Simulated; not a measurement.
The input, for the program:

```yaml
crystal:
  periodic: [false, false, false]
  atoms:
    - {symbol: Ge, position_ang: [0.000000, 0.000000, 0.080265]}
    - {symbol: C, position_ang: [0.000000, 0.000000, -1.701841]}
    - {symbol: H, position_ang: [0.000000, 0.000000, 1.621576]}
basis:
  gaussian: {orbitals: cc-pVDZ}
magnetization: {spin_polarized: false, initial_magnetization: 1}
correlation: {method: ccsdt_q, electrons: outside_noble_gas}
```

```sh
$ dft run in.yaml --threads 1 --pin off --events-out ev --progress --plain --max-ram 8192MiB --backend cpu
```

The program prints:

```
866 factors; integrals over basis functions are off by at most 2.4e-7 eV
mean field evaluation 1: about -57511.1787 eV, gradient 1.8e1 eV
mean field evaluation 2: about -57511.1813 eV, gradient 1.8e1 eV
mean field evaluation 4: about -57512.4551 eV, gradient 2.4e0 eV
mean field evaluation 8: about -57512.5245 eV, gradient 2.8e-1 eV
mean field evaluation 16: about -57510.9351 eV, gradient 2.0e1 eV
mean field evaluation 32: about -57512.4658 eV, gradient 8.8e-1 eV
mean field evaluation 64: about -57512.5311 eV, gradient 1.4e-2 eV
mean field evaluation 96: about -57509.0988 eV, gradient 9.3e-1 eV
mean field evaluation 128: about -57509.1059 eV, gradient 9.2e-4 eV
mean field evaluation 160: about -57509.1056 eV, gradient 1.8e-1 eV
...
mean field -57512.53114117 eV, -2113.5465360444 hartree, gradient 1.6e-6 eV, S^2 0.750000; 7 other end points of the search recorded, 0 dependent functions left out
...
determinant -57512.53114117 eV, -2113.5465360444 hartree, with singles and doubles -57518.84893982 eV, -2113.7787108621 hartree
determinant -57511.12197658 eV, -2113.4947502009 hartree, with singles and doubles -57517.95647766 eV, -2113.7459134830 hartree
determinant -57509.10594891 eV, -2113.4206625502 hartree, with singles and doubles -57514.79220843 eV, -2113.6296287334 hartree
determinant -57512.43492058 eV, -2113.5430000029 hartree, with singles and doubles -57518.83760932 eV, -2113.7782944742 hartree
determinant -57512.43492058 eV, -2113.5430000029 hartree, with singles and doubles -57518.83673439 eV, -2113.7782623211 hartree
determinant -57512.53114117 eV, -2113.5465360444 hartree, with singles and doubles -57518.84782513 eV, -2113.7786698983 hartree
unrestricted determinant -57512.95899333 eV, -2113.5622593211 hartree, S^2 2.1669
15 core orbitals not correlated: weight in the atoms' cores, before any rotation towards them, 0.999 or more for the frozen orbitals, at most 0.001 for the correlated occupied ones
reference -57512.53114117 eV, -2113.5465360444 hartree; 5, 4 occupied and 26, 27 virtual orbitals, 866 factors
second order -5.67755830 eV of doubles, -0.03530979 eV of singles
...
cycle  12  -6.74362974 eV  change   -1.5e-4 eV  update   1.3e-4
cycle  13  -6.74369138 eV  change   -6.2e-5 eV  update   7.9e-5
cycle  14  -6.74368788 eV  change    3.5e-6 eV  update   4.6e-5
cycle  15  -6.74371591 eV  change   -2.8e-5 eV  update   2.2e-5
cycle  16  -6.74371486 eV  change    1.1e-6 eV  update   1.3e-5
cycle  17  -6.74370816 eV  change    6.7e-6 eV  update   8.4e-6
cycle  18  -6.74370912 eV  change   -9.6e-7 eV  update   5.0e-6
cycle  19  -6.74370901 eV  change    1.1e-7 eV  update   2.9e-6
cycle  20  -6.74370848 eV  change    5.3e-7 eV  update   1.6e-6
cycle  21  -6.74370872 eV  change   -2.4e-7 eV  update   9.8e-7
perturbative correction -0.05014099 eV, -0.0018426474 hartree
Total energy: -57519.32499089 eV, -2113.7962054163 hartree
```

Ran on 1 thread of AMD EPYC 7R13, shared host: 21 s wall, 0.23 GiB peak host memory.
